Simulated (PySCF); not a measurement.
Donors bound to B(Cl)3. Gas-phase values, no solvent. One relaxed conformer stands for each flexible species; it need not be the lowest. Strings in code marks are SMILES. All members: neutral, multiplicity 1. Level: B3LYP-D3(BJ)/def2-TZVP // B3LYP-D3(BJ)/def2-SVP (PySCF), beside PBE-D3(BJ)/def2-TZVP // B3LYP-D3(BJ)/def2-SVP (PySCF) at the same geometries. B3LYP has the VWN-RPA correlation part, as in Gaussian.  Orbital energies are measured against the vacuum level.

| species | LUMO, PBE (eV) | LUMO, B3LYP-D3(BJ) (eV) |
|---|---|---|
| [B(Cl)3(pyridine)] | -3.51 | -2.84 |
| `ClB(Cl)Cl` | -2.67 | -1.92 |
| [B(Cl)3(CH3CN)] | -2.53 | -1.77 |
| `c1ccncc1` | -1.80 | -1.06 |
| [B(Cl)3(H2O)] | -1.37 | -0.86 |
| [B(Cl)3(NH3)] | -1.14 | -0.68 |
| [B(Cl)3(CH3OH)] | -1.10 | withheld |

Task: Fit y = a + b·x, y being the LUMO at the first level, to the 6 complete rows by least squares, with x = the PBE value in eV. Give a, b and the rms residual, and predict the withheld value.

Result: Means of the 6 rows: x̄ = -2.17, ȳ = -1.5217 eV. Σ(x − x̄)² = 4.013 and Σ(x − x̄)(y − ȳ) = 3.6222, so b = 0.903 and a = ȳ − b·x̄ = 0.438 eV. The rms residual is 0.090 eV. At x = -1.1 the line gives -0.56 eV, outside the range of the fitted rows. The run for [B(Cl)3(CH3OH)] gave -0.51 eV, so the line is off by 0.05 eV, within twice the rms residual.

Codes: PySCF.
